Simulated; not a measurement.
Born–Oppenheimer molecular dynamics of BClH$_{2}$O (5 atoms, charge 0, multiplicity 1). It starts at the highest image of a converged band. Of that band: The profile has 2 maxima (images 1, 5) with wells between them (image 2): this band takes more than one step, which may be the mechanism or a detour left from its start path. Neighbouring images differ by up to 2.7 eV, so the band resolves the path poorly. A vibrational analysis at the climbing image gives one clearly imaginary mode, 1192i cm⁻¹: a first-order saddle point.

All numbers below come from RKS revPBE-D4/def2-TZVP.

| Item | Value |
| --- | --- |
| ensemble | NVE (velocity Verlet) |
| time step | 0.5 fs |
| steps asked | 200 |
| starting velocities drawn for | 100 K |
| seed | 10983 |

First frame:

```xyz
5
Properties=species:S:1:pos:R:3
B 0.191 0.120 -0.489
O 0.597 0.226 1.062
H 0.106 -0.376 1.684
H 1.389 -0.212 0.428
Cl -1.566 -0.039 -0.623
```

How far do the bonds stretch over the last three quarters of this one trajectory? (Pairs bonded in most of those frames.)


```
  bond  mean (Å)  spread (Å)  shortest  longest
B1–Cl5     1.799       0.056      1.69     1.88
 O2–H3     0.979       0.016      0.95     1.02
 O2–H4     0.977       0.007      0.96     0.99
```

Pairs bonded in part of these frames only: B1–O2 17 %.

Mean temperature of the second half: 639 K. The conserved energy stayed within 0.059 meV per atom of its start (net change 0.0018 meV per atom), so the integration is sound. The kinetic energy rose, since the run started high on the potential surface and went downhill. It ends in pieces (BCl + H2O), so much of that is their flight and rotation, not heat. A run of 0.1 ps of so small a system gives no equilibrium averages. The orbitals stay closed-shell, which can raise the energy where a bond breaks towards radicals; this wasn't checked here.

The run took 3.3 min on 2 threads of Intel(R) Xeon(R) Platinum 8259CL CPU @ 2.50GHz (Skylake/Cascade Lake) (shared host), peak memory 0.17 GiB.
